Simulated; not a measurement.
Basis-set extrapolation for `COC(N)N` (PBE0-D4/def2-TZVP geometry, frozen core). Multiplicity 1, RHF reference.

|  | def2-TZVPP | def2-QZVPP |
| --- | --- | --- |
| HF | -264.252049 | -264.264766 |
| MP2 correlation | -1.014921 | -1.086974 |
| CCSD(T) correlation | -1.091134 | not run |

Energies in hartree. Use E(X) = E(∞) + A·exp(−7.88·√X) for Hartree–Fock and E(X) = E(∞) + B·X^(−2.97) for correlation, with X = 3 and 4, and add CCSD(T) minus MP2 of the smaller set to the MP2 limit.

Problem. What is the CCSD(T) energy at the basis-set limit?

Solution. HF limit: -264.264766 + (-0.012717) × 0.13774 = -264.26652. MP2 limit: -1.086974 + (-0.072053) × 0.74074 = -1.14035. Higher-order term: -1.091134 − (-1.014921) = -0.07621. Total: -265.48308 hartree, 3.81 eV below CCSD(T)/def2-TZVPP.

Wall-clock times of runs on this molecule (13 atoms): PBE0-D4/def2-TZVPP single point, 1.9 s; CCSD(T)/def2-TZVPP single point, 1.9 min. They ran on 4 threads of Intel Xeon Platinum 8488C. The hosts were shared, so the times are rough. The program was a development build.
